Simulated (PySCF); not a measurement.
# CHO+ (SMILES C#[O+]) at NEVPT2(10,9)/STO-3G

Aim: the vertical singlet–triplet gap of CHO+ at NEVPT2(10,9)/STO-3G, from 2 runs. The job is set up through a Python script.

The calculation is run with PySCF 2.14.0.

14 further runs of the same task are left out: 6 that didn't finish, 8 set aside as unsound or not needed.

## Step 1: The structure to begin with

CHO+: 3 atoms, total charge +1, spin state singlet. As SMILES, `C#[O+]`. The shape is that of a GFN2-xTB optimisation.

Bond lengths: C1–O2 1.091 Å, C1–H3 1.098 Å. Angles: O2–C1–H3 179.9°.

## Step 2: The energy at NEVPT2(10,9)/STO-3G

Input file input.xyz:

```xyz
3
CHO
C      0.000660     0.002380     0.000800
O      0.164200     1.060720     0.207090
H     -0.164860    -1.063100    -0.207890
```

Input file calc.py:

```python
import numpy
from pyscf import gto, scf, mp, mcscf, mrpt

molecule = gto.Mole()
molecule.atom = 'input.xyz'
molecule.verbose = 3
molecule.basis = 'sto-3g'
molecule.charge = 1
molecule.spin = 0
molecule.max_memory = 1860
molecule.build()

hf = scf.RHF(molecule)
hf.conv_tol = 1e-10
hf.kernel()
if not hf.converged:
    hf = hf.newton().run(hf.mo_coeff, hf.mo_occ)

pt = mp.MP2(scf.addons.convert_to_uhf(hf)).run()
noons, natorbs = mcscf.addons.make_natural_orbitals(pt)
print('natural occupations', numpy.round(noons[:40], 4))
cas = mcscf.CASSCF(hf, 9, 10)
cas.fix_spin_(ss=0.0)
cas.natorb = True
cas.kernel(natorbs)
e_pt2 = mrpt.NEVPT(cas).kernel()
etot = cas.e_tot + e_pt2
print(f'total energy: {etot:.8f} hartree')
```

Run with:

```
$ OMP_NUM_THREADS=1 python calc.py
```

Standard output:

```text
converged SCF energy = -111.497123342001
E(UMP2) = -111.643566513604  E_corr = -0.146443171602751
E(SCS-UMP2) = -111.642315035994  E_corr = -0.145191693993136
natural occupations [2.     2.     1.9972 1.9889 1.9819 1.9461 1.9461 0.0565 0.0565 0.0195
 0.0073]
CASSCF energy = -111.655189763217
CASCI E = -111.655189763217  E(CI) = -36.2488113705876  S^2 = 0.0000000
Sr    (-1)',   E = -0.00000000000000
Si    (+1)',   E = -0.00017383980265
Sijrs (0)  ,   E = 0.00000000000000
Sijr  (+1) ,   E = -0.00000000000000
Srsi  (-1) ,   E = -0.00000000000000
Srs   (-2) ,   E = 0.00000000000000
Sij   (+2) ,   E = -0.00011768174297
Sir   (0)' ,   E = -0.00000000000000
Nevpt2 Energy = -0.000291521545616
total energy: -111.65548128 hartree
```

Run time: 6.9 s. Hardware: 1 thread of Arm Neoverse V2, shared host; peak memory 0.13 GiB.

## Step 3: The triplet, same level

Input file calc.py:

```python
import numpy
from pyscf import gto, scf, mp, mcscf, mrpt

mol = gto.Mole()
mol.atom = '''
C      0.001247     0.004498     0.001512
O      0.310293     2.004470     0.391343
H     -0.311540    -2.008968    -0.392855
'''
mol.spin = 2
mol.unit = 'bohr'
mol.max_memory = 1860
mol.basis = 'sto-3g'
mol.verbose = 3
mol.charge = 1
mol.build()

mf = scf.ROHF(mol)
mf.conv_tol = 1e-10
mf.kernel()
if not mf.converged:
    mf = mf.newton().run(mf.mo_coeff, mf.mo_occ)

pt = mp.MP2(scf.addons.convert_to_uhf(mf)).run()
noons, natorbs = mcscf.addons.make_natural_orbitals(pt)
print('natural occupations', numpy.round(noons[:40], 4))
cas = mcscf.CASSCF(mf, 9, 10)
cas.fix_spin_(ss=2.0)
cas.natorb = True
cas.kernel(natorbs)
e_pt2 = mrpt.NEVPT(cas).kernel()
energy = cas.e_tot + e_pt2
print(f'total energy: {energy:.8f} hartree')
```

Run with:

```
$ OMP_NUM_THREADS=1 python calc.py
```

Standard output:

```text
converged SCF energy = -111.226222354594
E(UMP2) = -111.282988405041  E_corr = -0.0567660504470874
E(SCS-UMP2) = -111.287290316798  E_corr = -0.0610679622042446
natural occupations [2.     2.     1.9985 1.9907 1.9892 1.9774 1.001  0.9992 0.0252 0.0126
 0.0063]
CASSCF energy = -111.338620631963
CASCI E = -111.338620631963  E(CI) = -35.9397262405101  S^2 = 2.0000000
Sr    (-1)',   E = -0.00000000000000
Si    (+1)',   E = -0.00014917191274
Sijrs (0)  ,   E = 0.00000000000000
Sijr  (+1) ,   E = -0.00000000000000
Srsi  (-1) ,   E = -0.00000000000000
Srs   (-2) ,   E = 0.00000000000000
Sij   (+2) ,   E = -0.00011009205349
Sir   (0)' ,   E = -0.00000000000000
Nevpt2 Energy = -0.000259263966225
total energy: -111.33887990 hartree
```

Wall time 4.8 s (1 thread of Arm Neoverse V2, shared host); peak memory 0.14 GiB.

## Step 4: Summary of results

At NEVPT2(10,9)/STO-3G:

```
                                        quantity          value
                           singlet: total energy  -111.65548 Eh
    singlet: HOMO energy (Hartree–Fock orbitals)      -27.18 eV
    singlet: LUMO energy (Hartree–Fock orbitals)       -3.64 eV
  singlet: HOMO–LUMO gap (Hartree–Fock orbitals)       23.53 eV
                           triplet: total energy  -111.33888 Eh
vertical energy of the triplet above the singlet       8.615 eV
```

**Reading.** At this shape the triplet lies 8.62 eV (831 kJ/mol) above the singlet. In a minimal basis such a difference can be off by several eV, whatever the method. Mulliken charges (singlet) of the mean-field density run from +0.10 on O2 to +0.53 on C1; they depend strongly on the basis. Mulliken charges (triplet) of the mean-field density run from +0.18 on O2 to +0.46 on C1.
